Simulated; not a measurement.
Candidates: AlCl₃ (C2/m, No. 12), cubic perovskite KMgF₃, cubic perovskite CsPbF₃, cubic perovskite CsCaCl₃, rutile MnF₂. Level: PBEsol (PAW).

Density-functional runs with spin start from opposed moments for rutile MnF2.

Spin–orbit coupling is left out, also for the solids with elements from indium on (cubic perovskite CsPbF3, cubic perovskite CsCaCl3); its size isn't shown.

Each level is taken at its own relaxed cell. The program's density-functional and Hartree–Fock values are scalar-relativistic unless marked +SOC, with PAW data made under PBE.

Task: Which of them have a computed bulk modulus B0 between 15 and 58 GPa?

Result: cubic perovskite CsPbF₃, cubic perovskite CsCaCl₃. The values: AlCl₃ (C2/m, No. 12) 2.59 GPa; cubic perovskite KMgF₃ 72.2 GPa; cubic perovskite CsPbF₃ 44.5 GPa; cubic perovskite CsCaCl₃ 27.1 GPa; rutile MnF₂ 92.7 GPa. AlCl₃ is built of layers held together mainly by dispersion, which PBEsol lacks, so its value is that of the bare functional and not a reliable estimate for the real crystal.
